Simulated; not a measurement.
**Ligand exchange: SiH2(NH2)2 + SiH3(CN) → SiH2(NH2)(SiH3) + CH2N2**

Species: SiH2(NH2)2, singlet; SiH3(CN) (silyl cyanide), singlet; SiH2(NH2)(SiH3), singlet; CH2N2 (cyanamide) `N#CN`, singlet. The partners trade NH2 for SiH3: Si–NH2 and C–SiH3 bonds give way to Si–SiH3 and C–NH2.

Shapes, held fixed at every level: PBE0-D4/def2-TZVP. Flexible molecules stand in one conformer, not always the lowest. Programs: an electronic-structure code. Electronic energies: no zero-point or thermal term.

| level | kind | ΔE (kJ/mol) | less CCSD(T)/CBS estimate | core time (sum over the molecules) |
| --- | --- | --- | --- | --- |
| HF/def2-TZVPP | Hartree–Fock | +160.3 | +4.0 | – |
| B3LYP-D4/def2-TZVPP | global hybrid | +137.5 | -18.8 | 37 s |
| BHLYP-D4/def2-TZVPP | global hybrid | +147.0 | -9.3 | 26 s |
| r2SCAN0-D4/def2-TZVPP | global hybrid | +135.7 | -20.6 | 37 s |
| B2PLYP/def2-TZVPP | double hybrid | +149.9 | -6.4 | 45 s |
| MP2/def2-SVP | perturbation theory | +136.5 | -19.8 | – |
| CCSD(T)/def2-SVP | coupled cluster or CI | +126.9 | -29.4 | 18 s |
| CCSD(T)/CBS estimate | coupled cluster or CI | +156.3 | 0.0 | 7.4 min |

The highest level, CCSD(T)/CBS estimate, gives ΔE = +156.3 kJ/mol; the levels span +126.9 to +160.3. The column of differences is taken from that level and isn't an error. No measured value is set beside it here. The CBS estimate extrapolates MP2 from def2-TZVPP and def2-QZVPP and adds CCSD(T) − MP2 in the triple-zeta set, cores frozen. Core time is wall time times threads, on shared x86 and Arm servers, and rough.

Time and hardware: 27 of the runs behind this (inputs of 5 to 10 atoms) needed 0.4 to 53 s of wall time each (median 3.6 s), on 2 to 4 threads of various AMD EPYC and Arm Neoverse processors (where recorded), plus one NVIDIA H100 GPU for 2 of the runs. Some hosts and some GPUs were shared, so the times are rough. The program was a development build.
